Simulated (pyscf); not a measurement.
## Four-centre exchange: F–Ge:–F (SMILES [F][Ge][F]) [singlet] + NH₃ (SMILES N) → HF (SMILES F) + H₂N–Ge:–F (SMILES [NH2][Ge][F]) [singlet]

Gas phase, singlet surface, charge 0. Bonds broken: F1–Ge2, N4–H5. Bonds formed: F1–H5, Ge2–N4. Structures and frequencies: ωB97X-D3(BJ)/def2-SVP in PySCF. Correlated levels are frozen-core, on RHF or UHF. ΔMP2 is the change of the MP2 total energy from the triple- to the quadruple-zeta basis.

Transition state (Å):

```xyz
7

F      1.4164    -1.0690    -0.4279
Ge    -0.8880     0.1224    -0.6181
F      0.2812     1.3338    -1.1936
N     -0.5382     0.5430     1.1257
H      1.5731    -0.2897     0.0558
H     -0.0202     1.3818     1.3770
H     -1.0207     0.1297     1.9175
```

One imaginary mode, 347i cm⁻¹; descent along it reached the two sides named, in the forms told below.

```csv
bond,change,reactant side (Å),saddle,product side
F1–Ge2,breaks,1.786,2.6,2.7
N4–H5,breaks,1.023,2.509,3.2
F1–H5,forms,2.332,0.930,0.945
Ge2–N4,forms,2.208,1.828,1.804
```

Electronic energies relative to the separated reactants (kcal/mol):

```csv
level,barrier,reaction energy,reverse barrier
ωB97X-D3(BJ)/def2-TZVP,9.1,+13.0,-3.9
PBE/def2-TZVP,11.3,+14.2,-2.9
r²SCAN/def2-TZVP,9.9,+13.6,-3.7
B3LYP-D3(BJ)/def2-TZVP,10.7,+13.9,-3.2
PBE0-D3(BJ)/def2-TZVP,8.9,+12.3,-3.3
M06-2X/def2-TZVP,8.0,+12.5,-4.6
ωB97M-D3(BJ)/def2-TZVP,10.2,+14.0,-3.8
HF/def2-TZVP,14.9,+14.3,0.6
MP2/def2-QZVPP,8.9,+10.5,-1.7
CCSD/def2-TZVPP,9.9,+11.4,-1.4
CCSD(T)/def2-TZVPP,9.4,+11.2,-1.8
CCSD(T)/def2-TZVPP + ΔMP2(QZVPP),9.6,+11.2,-1.7
```

With CCSD(T)/def2-TZVPP + ΔMP2(QZVPP) energies and thermal terms (ideal gas, 1 atm, RRHO with modes under 100 cm⁻¹ raised to 100, one conformer, R ln 2 for chiral ones without a mode under 150 cm⁻¹), in kcal/mol:

```tsv
T (K)	ΔH‡	ΔG‡	ΔH	ΔG
298	9.3	18.6	+10.5	+10.9
600	10.2	27.7	+11.3	+11.0
900	11.1	36.3	+11.9	+10.7
1200	11.9	44.5	+12.4	+10.2
```

On the reactant side the descent ends in an adduct with a Ge–N contact (not fully relaxed), 22.3 kcal/mol under the separated species and 31.5 kcal/mol under the saddle at ωB97X-D3(BJ)/def2-TZVP. On the product side the descent ends in a complex, 7.5 kcal/mol under the separated species and 3.7 kcal/mol under the saddle at ωB97X-D3(BJ)/def2-TZVP. At ωB97X-D3(BJ)/def2-TZVP, PBE, r²SCAN, B3LYP-D3(BJ), PBE0-D3(BJ), M06-2X, ωB97M-D3(BJ)/def2-TZVP, MP2, CCSD, CCSD(T), CCSD(T) the saddle lies under the separated products, which points to a path from their complex (located at ωB97X-D3(BJ) alone), and parting the products costs more than the saddle. What is counted as formed (Ge–N) is already present as a longer contact in the reactant adduct; forming that adduct is a step of its own. One saddle was located; it need not be the lowest between these sides. The CCSD(T) − MP2 part came from the unnamed code, without density fitting, on the same reference. The frozen core leaves the outer d or s,p core shells of the metals and heavy elements correlated in the MP2 and CC values, and def2-TZVPP describes them poorly, which can shift differences by a few kcal/mol. Elements up to Kr have no core potential and no relativistic terms here.
